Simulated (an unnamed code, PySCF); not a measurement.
Breaking the Al1–H2 bond in AlH3 (SMILES [AlH3]) (multiplicity 1 held, fragments rigid). Energies count from the point at 1.580 Å.
Geometry at that point (charge 0, multiplicity 1):
```xyz
4

Al     0.000     0.000     0.000
H      1.573    -0.146    -0.002
H     -0.913    -1.289     0.001
H     -0.660     1.436     0.001
```

R- and RO- levels are restricted; in cc, def2 and unpolarised 6-31G sets they are followed outwards from rest. U- levels take the lowest unrestricted solution at each point, which mixes spins at long bonds. Active spaces are followed from a long bond inwards. Left out are points that failed, MP2 points that dive below the minimum, coupled-cluster points behind a jump of the amplitudes or a sharp parting from full CI or MRCI, small-basis points behind a change of solution, and semi-empirical points at long bonds. Levels need not reach the same state.

Correlated levels freeze the cores. Rows in 3-21G, 6-31G* carry no dispersion term and start afresh at each structure (6-31G* with six Cartesian d functions). MP2/6-31G* freezes PySCF's default core.

Programs: unnamed code; PySCF for 3-21G rows, 6-31G* rows.

Energies in kJ/mol.

```csv
R (Å),R-HF/3-21G,R-BP86/6-31G*,U-r2SCAN/cc-pV(T+d)Z,R-MP2/6-31G*,R-CCSDT(Q)/cc-pV(T+d)Z,"FIC-MRCISD+Q on CASSCF(2,2)/cc-pV(T+d)Z"
1.264,119,114,104,114,105,104
1.422,27,25,…,24,21,21
1.580,0,0,0,0,0,0
1.738,11,9,13,12,13,13
1.896,42,36,43,44,43,44
2.133,106,91,101,107,102,103
2.370,176,150,163,174,163,164
2.765,290,238,254,276,250,250
3.160,390,309,301,358,308,309
3.634,491,371,329,427,345,345
4.266,592,422,345,474,360,362
5.056,676,left out,…,470,363,366
```

Some entries are withheld; supply them.


- 5.056, U-r2SCAN/cc-pV(T+d)Z: 351
- 1.422, U-r2SCAN/cc-pV(T+d)Z: 21

Doubts at one or more of the structures used: a restricted determinant that unrestricted orbitals would lower (R-HF/3-21G, R-BP86/6-31G*, R-MP2/6-31G*, R-CCSDT(Q)/cc-pV(T+d)Z); a spin-contaminated determinant (U-r2SCAN/cc-pV(T+d)Z); T1 above 0.05 (R-CCSDT(Q)/cc-pV(T+d)Z); other coupled-cluster roots lie near (R-CCSDT(Q)/cc-pV(T+d)Z).
